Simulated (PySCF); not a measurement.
Gas-phase reaction: 2 (CH3)2Si + C4H10 (isobutane) = 2 SiH3 + 2 C4H8 (1-butene)

Method: PySCF energies plus ideal-gas RRHO corrections (1 bar). † marks an energy on the PBE0/def2-TZVP geometry and frequencies; other levels use their own. MP2 freezes the core. 6-31G* has spherical d functions here. Open shells (unrestricted): SiH3 (multiplicity 2); the rest are closed-shell singlets. B3LYP is the form with VWN-RPA correlation. (CH3)2Si: computed as isolated molecules; such fragments, hydroxides, amides, oligomers or adducts are transient or little studied in the gas. MP2 isn't extrapolated to the basis-set limit.

r2SCAN/def2-TZVP† gives ΔH°(298 K) = 197 kJ.

Question: What do B3LYP/6-31G*, MP2/def2-TZVPP†, PBE0/def2-SVP† give?

Answer: B3LYP/6-31G*: 210 kJ; MP2/def2-TZVPP†: 229 kJ; PBE0/def2-SVP†: 213 kJ. For scale, ΔH°(298 K) is 197 kJ at this level, 261 kJ at ωB97M-V/def2-TZVP†, and runs from 102 to 272 kJ over the 18 levels computed.
